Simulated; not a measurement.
in.yaml

```yaml
crystal:
  periodic: [false, false, false]
  atoms:
    - {symbol: Si, position_ang: [0.000000, 0.000000, 0.000000]}
    - {symbol: Se, position_ang: [0.000000, 0.000000, 2.311900]}
basis:
  gaussian: {orbitals: def2-SVPD}
magnetization: {spin_polarized: true, initial_magnetization: 2}
hamiltonian: {xc: hf}
output: {forces: true, orbitals: {seedname: orbitals}}
```

```sh
$ dft run in.yaml --threads 1 --pin off --events-out ev --progress --plain --max-ram 2393MiB
```

Output:

```
621 factors; integrals over basis functions are off by at most 8.6e-4 eV
mean field evaluation 1: about -73151.2168 eV, gradient 1.1e1 eV
mean field evaluation 2: about -73151.2315 eV, gradient 1.1e1 eV
mean field evaluation 4: about -73152.5031 eV, gradient 2.0e0 eV
mean field evaluation 8: about -73152.5745 eV, gradient 3.3e-1 eV
mean field evaluation 16: about -73152.5801 eV, gradient 3.2e-2 eV
mean field evaluation 32: about -73152.5803 eV, gradient 1.1e-4 eV
mean field evaluation 64: about -73151.8467 eV, gradient 1.0e1 eV
mean field evaluation 96: about -73146.1496 eV, gradient 1.4e1 eV
mean field evaluation 128: about -73153.5702 eV, gradient 1.9e-1 eV
mean field evaluation 160: about -73152.5543 eV, gradient 1.1e0 eV
mean field evaluation 192: about -73152.5453 eV, gradient 8.8e-1 eV
mean field evaluation 224: about -73153.5578 eV, gradient 1.6e-1 eV
mean field -73153.57411622 eV, -2688.3442634978 hartree, gradient 1.2e-5 eV, S^2 2.033916; 5 other end points of the search recorded, 0 dependent functions left out
the calculation of the forces begins
reference -73153.57411622 eV, -2688.3442634978 hartree; 25, 23 occupied and 40, 42 virtual orbitals, 621 factors
Total energy: -73153.57411622 eV, -2688.3442634978 hartree
Atom 0 at     0.000000     0.000000     0.000000 Å, force     0.000000    -0.000000    -0.256063 eV/Å
Atom 1 at     0.000000     0.000000     2.311900 Å, force    -0.000000     0.000000     0.256063 eV/Å
Dipole moment:    -0.000000    -0.000000    -0.112801 e Å
```

Forces (eV/Å):
```
Si   0.000  0.000 -0.256
Se   0.000  0.000  0.256
```

Ran on 1 thread of Arm Neoverse V1, shared host: 6 s wall, 0.28 GiB peak host memory.
